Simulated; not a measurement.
Two isomers of C2H4ClN: A = `CC(=N)Cl`, B = `N=CCCl`.

Gas-phase electronic energies from the program, PBE0-D4/def2-TZVP geometries. CCSD(T)/CBS is the MP2 limit (def2-TZVPP, def2-QZVPP) plus CCSD(T) − MP2 in def2-TZVPP, frozen cores. DFT in def2-TZVPP. B3LYP here is the variant with VWN-RPA as its local correlation; programs differ in this. One conformer a species, not always the lowest.

(1) Which isomer does CCSD(T)/CBS put lower? Give the gap. (Estimate.)

(2) Give E(B) − E(A) in kcal/mol with PBE0-D4, MP2/def2-TZVPP, ωB97M-V, HF/def2-TZVPP, B3LYP-D4, BLYP-D4, B2PLYP. (An estimate is asked.)

(3) Does the order hold for the free energy at 298.15 K (harmonic terms from PBE0-D4)? (Estimate.)

Largest T1 diagnostic: 0.012.

Results:

(1) The program gave: A, by 9.7 kcal/mol.

(2) Computed: PBE0-D4 11.0, MP2/def2-TZVPP 10.8, ωB97M-V 10.2, HF/def2-TZVPP 8.6, B3LYP-D4 11.1, BLYP-D4 11.9, B2PLYP 10.9. None reverses the order clearly.

(3) The calculation gave: Yes: G(B) − G(A) = +10.1 kcal/mol, for one conformer each.

From BLYP to BHLYP (50 % exact exchange), in def2-TZVPP and without D4, E(B) − E(A) moves by −2.0 kcal/mol. Leaving LDA and LC-ωPBE aside and taking each functional with its dispersion term where it has one, the values, not all of them listed here, spread over 2.7 kcal/mol, from BHLYP-D4 to r2SCAN-D4.

Wall-clock times of runs on species here (8 atoms): BLYP-D4/def2-TZVPP single point (2 runs), 1.8 to 1.9 s each; B3LYP-D4/def2-TZVPP single point (2 runs), 3.6 to 3.9 s each; wB97M-V/def2-TZVPP single point (2 runs), 9.5 to 10 s each; PBE0-D4/def2-TZVP vibrational analysis (2 runs), 80 to 96 s each. They ran on 2 threads of Arm Neoverse V1 or Arm Neoverse V2. The hosts were shared, so the times are rough. The program was a development build.
